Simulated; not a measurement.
# Energy profile

The step: CH₂OS ([O][CH][SH]) + HF → CH₂OS ([OH][CH][S]) + HF; bonds formed: H1–F7, O5–H6; bonds broken: H1–S2, H6–F7 (atoms numbered as in the saddle structure below).

| atom | x (Å) | y (Å) | z (Å) |
| --- | --- | --- | --- |
| H1 | -0.4851 | -1.2543 | -0.1239 |
| S2 | 0.9907 | -1.0631 | -0.4928 |
| C3 | 0.7930 | 0.5634 | -0.1034 |
| H4 | 1.6587 | 1.2217 | -0.2074 |
| O5 | -0.2723 | 1.0900 | 0.2997 |
| H6 | -1.0797 | 0.2505 | 0.3502 |
| F7 | -1.6053 | -0.8083 | 0.2777 |

Electronic energies by CCSD(T) at an estimated basis limit (MP2 extrapolated from triple and quadruple zeta, plus CCSD(T) − MP2 in triple zeta), on PBE0-D4/def2-TZVP structures; CH₃FOS, singlet; no counterpoise correction. Basis: def2-TZVPP and def2-QZVPP; cores frozen in the correlated methods. Extrapolation: Hartree–Fock as exp(−7.88 √X), correlation as X^−2.97.

Task: Give the profile in eV, counted from the separated reactants. (Judge from chemistry; the value comes from the calculation.)

Result: Computed:
| point | eV |
| --- | --- |
| separated: CH₂OS (linked as [O][CH][SH]; H1, S2, C3, H4, O5; singlet) + HF (H6, F7; singlet) | 0.000 |
| start structure | -0.409 |
| saddle | 0.164 |
| end structure | -0.381 |
| separated: HF (H1, F7; singlet) + CH₂OS (linked as [OH][CH][S]; S2, C3, H4, O5, H6; singlet) | 0.028 |

No T1 diagnostic of these runs exceeds 0.019.

For scale, one of the runs: CCSD(T)/def2-TZVPP, 177 basis functions, launched by `dft run in.yaml --threads 2 --pin off --events-out ev --progress --plain --max-ram 4352MiB`. The run took 41 s on 2 CPU threads of an Arm Neoverse V2 (shared host), with 1.7 GiB of host memory at its peak.
